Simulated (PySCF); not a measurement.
A mixed set of molecules.

All values: B3LYP/def2-SVPD (PySCF) at PBE0-D3(BJ)/def2-SVP geometries, gas phase, one conformer each. Core orbitals are frozen in the response; Δα² is half the sum of the squared differences of the principal polarisabilities. The calculation is non-relativistic, for arsenic too.

**Question.** Rank by dipole moment, highest first.
A. `n1c2c(ncc1)cccc2` (quinoxaline)
B. `CC#[N]->[Cu][NH2]` (Cu(NCMe)(NH2))
C. `[CH3:1][C@@H:2]1[CH2:3][CH2:4][CH2:5][C@@H:6]1[SiH:7]([OH:8])[OH:9]` with C5–C6–Si7–O8 -69°, C6–Si7–O8–H 164°, C6–Si7–O9–H 104°, C1–C2–C3–C4 -154°, C2–C3–C4–C5 2°, C3–C4–C5–C6 24°, C4–C5–C6–Si7 86°
D. Cu(AsH3)(CN), `N#[C][Cu]<-[AsH3]`

**Answer.** D (10.23 D), B (8.66 D), C (1.54 D), A (0.57 D).

**Question.** Rank by HOMO energy, lowest first.
A. `CC#[N]->[Cu][NH2]` (Cu(NCMe)(NH2))
B. `N#[C][Cu]<-[AsH3]` (Cu(AsH3)(CN))
C. quinoxaline, `c1ccc2nccnc2c1`

**Answer.** B (-7.48 eV), C (-7.03 eV), A (-4.77 eV).

**Question.** Rank by mean static polarisability, highest first.
A. `c1ccc2nccnc2c1`
B. `N#[C][Cu]<-[AsH3]`
C. `C1C[C@@H](C)[C@H](C1)[SiH](O)O`
D. `CC#[N]->[Cu][NH2]`

**Answer.** A (15.98 Å³), C (14.98 Å³), D (10.98 Å³), B (10.42 Å³).

All values together:

```
                     SMILES    formula  μ (D)  HOMO (eV)  LUMO (eV)  α (Å³)  Δα (Å³)  electrons  α per electron (Å³)  ΔSCF removal energy (eV)
          N#[C][Cu]<-[AsH3]   CH3AsCuN  10.23      -7.48      -1.68   10.42     6.73         78                0.134                         –
             c1ccc2nccnc2c1     C8H6N2   0.57      -7.03      -2.33   15.98    13.29         68                0.235                      8.97
          CC#[N]->[Cu][NH2]   C2H5CuN2   8.66      -4.77      -0.92   10.98     9.59         60                0.183                         –
C[C@@H]1CCC[C@@H]1[SiH](O)O  C6H14O2Si   1.54      -7.53      -0.17   14.98     1.93         80                0.187                      9.48
```

Conformers: `[CH3:1][C@@H:2]1[CH2:3][CH2:4][CH2:5][C@@H:6]1[SiH:7]([OH:8])[OH:9]` with C5–C6–Si7–O8 -69°, C6–Si7–O8–H 164°, C6–Si7–O9–H 104°, C1–C2–C3–C4 -154°, C2–C3–C4–C5 2°, C3–C4–C5–C6 24°, C4–C5–C6–Si7 86°.

A dash marks a removal energy that wasn't run or isn't settled.

Time and hardware: 4 timed runs behind this (TDDFT B3LYP/def2-SVPD; inputs of 7 to 23 atoms) took 18 s to 9.6 min of wall time each, on one thread of Arm Neoverse N1 (where recorded). Some hosts were shared with other jobs, which can slow a run.
